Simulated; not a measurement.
A rate constant, worked out

An elementary step of BSiH7O, singlet (SiH₄O ([OH][SiH3]) + BH₃ → BSiH₅O ([BH2][O][SiH3]) + H₂; B–H, H–O broken or loosened, B–O, H–H formed or tightened). The start structure is the complex of the reactants, bound by 0.63 eV, and the electronic barrier above it is 1.000 eV by CCSD(T) at an estimated basis limit (MP2 extrapolated from triple and quadruple zeta, plus CCSD(T) − MP2 in triple zeta). Program: an electronic-structure code. Basis: def2-TZVPP and def2-QZVPP. Cores are frozen in the correlated methods. Extrapolation: Hartree–Fock as exp(−7.88 √X), correlation as X^−2.97. Harmonic wavenumbers at PBE0-D4/def2-TZVP, in cm⁻¹:

Start: 118, 169, 252, 391, 543, 671, 696, 754, 921, 934, 943, 962, 974, 1119, 1155, 1184, 1207, 2229, 2281, 2306, 2437, 2515, 2572, 3885.

Saddle: 1343i, 137, 164, 193, 673, 711, 734, 861, 925, 947, 953, 975, 1023, 1104, 1122, 1185, 1412, 2020, 2222, 2240, 2252, 2255, 2564, 2663.

Work out the transition-state-theory rate constant at 600 K from these numbers alone (harmonic vibrations; rotation, path degeneracy and anharmonicity left out), and the Wigner tunnelling factor. Use 1 cm⁻¹ = 1.2398 × 10⁻⁴ eV and k_B = 8.617 × 10⁻⁵ eV/K.

Zero-point energies, half the sums: start 31218/2 cm⁻¹ = 1.9353 eV; saddle, real modes only, 29335/2 cm⁻¹ = 1.8185 eV.
Barrier with zero-point energy: 1.000 + 1.8185 − 1.9353 = 0.8832 eV.
k_BT = 0.05170 eV, so the barrier is 17.08 k_BT.
Vibrational partition functions from the zero-point level, ln q = −Σ ln(1 − exp(−hν/k_BT)): start 5.535, saddle 4.928.
k = (k_BT/h) exp(ln q‡ − ln q) exp(−E0/k_BT), with log₁₀(k_BT/h in s⁻¹) = 13.10: log₁₀ k = 13.10 + (-0.607 − 17.08)/2.3026 = 5.42, so k ≈ 3 × 10^(5) s⁻¹.
Wigner factor: 1 + (hν‡/k_BT)²/24 = 1 + (3.22)²/24 = 1.43. A change of 1 kcal/mol (0.043 eV) in the barrier would change k by a factor of 2.3 at this temperature.

The T1 diagnostic stays at or below 0.013.

The step is the kind of ligand exchange by which a precursor binds to a hydroxyl group, or is hydrolysed, in atomic layer deposition of oxides.

Labels in which every atom is bracketed show which atoms are joined, not bond orders.

For scale, one of the runs: CCSD(T)/def2-TZVPP, 202 basis functions, launched by `dft run in.yaml --threads 2 --pin off --events-out ev --progress --plain --max-ram 4352MiB`. Time: 45 s of wall clock on 2 CPU threads of an Arm Neoverse V2; the host was shared. Peak host memory: 2.5 GiB.
